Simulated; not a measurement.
Total energies of `C#CC(O)Cl`.

| atom | x (Å) | y (Å) | z (Å) |
| --- | --- | --- | --- |
| C1 | 0.5707 | 1.5333 | 0.9491 |
| C2 | 0.1809 | 0.6676 | 0.2172 |
| C3 | -0.2522 | -0.4074 | -0.6583 |
| O4 | 0.3775 | -1.6042 | -0.4182 |
| Cl5 | -2.0621 | -0.5600 | -0.5108 |
| H6 | 0.9097 | 2.3075 | 1.5969 |
| H7 | -0.0860 | -0.1587 | -1.7053 |
| H8 | 0.3615 | -1.7781 | 0.5295 |

Total charge 0; spin multiplicity 1. The geometry is a stationary point of PBE0-D4/def2-TZVP. It is one conformer, not always the lowest. Basis def2-TZVPP.

RPA on PBE orbitals: Hartree–Fock energy of these orbitals -649.66892 Eh, correlation -1.40985 Eh (frozen core).

```
             functional                                       kind  energy without D4 (Eh)  D4 term (kJ/mol)
            LDA (SPW92)                                        LDA              -648.46479                 –
                    PBE                                        GGA              -651.14241             -15.8
                 revPBE                                        GGA              -651.41947             -51.8
                   BLYP                                        GGA              -651.50167             -35.4
                 r2SCAN                                   meta-GGA              -651.41939              -3.8
                 B97M-V                         meta-GGA with VV10              -651.41654                 –
                   PBE0         global hybrid, 25 % exact exchange              -651.18325             -13.2
                  B3LYP                        global hybrid, 20 %              -651.57527             -25.5
                r2SCANh                      meta-GGA hybrid, 10 %              -651.40639              -4.1
                r2SCAN0                      meta-GGA hybrid, 25 %              -651.38802              -4.5
HSE06 (plane-wave form)                            screened hybrid              -651.16584             -12.3
                  BHLYP                        global hybrid, 50 %              -651.44498             -18.4
              CAM-B3LYP                     range-separated hybrid              -651.48212             -13.3
                LC-ωPBE                long-range corrected hybrid              -651.29750                 –
                ωB97X-V       range-separated hybrid GGA with VV10              -651.42684                 –
                ωB97M-V  range-separated hybrid meta-GGA with VV10              -651.46901                 –
                 B2PLYP                              double hybrid              -651.27965                 –
               PBE-QIDH                              double hybrid              -651.06911                 –
```

B3LYP takes the VWN-RPA correlation (the form of Gaussian; ORCA's B3LYP/G). HSE06 is the plane-wave form, built on full-range PBE exchange. The double hybrids freeze the cores in their second-order part.

LC-ωPBE has ω = 0.4 bohr⁻¹.

Wall times of runs on this molecule (8 atoms): LC-wPBE/def2-TZVPP single point, 2.9 s; PBE0-D4/def2-TZVPP single point, 3.2 s; wB97X-V/def2-TZVPP single point, 9 s; wB97M-V/def2-TZVPP single point, 13 s; PBE0-D4/def2-TZVP relaxation, 52 s; PBE0-D4/def2-TZVP vibrational analysis, 2.2 min. They ran on 2 threads of Arm Neoverse V2. The hosts were shared, so the times are rough. The program was a development build.
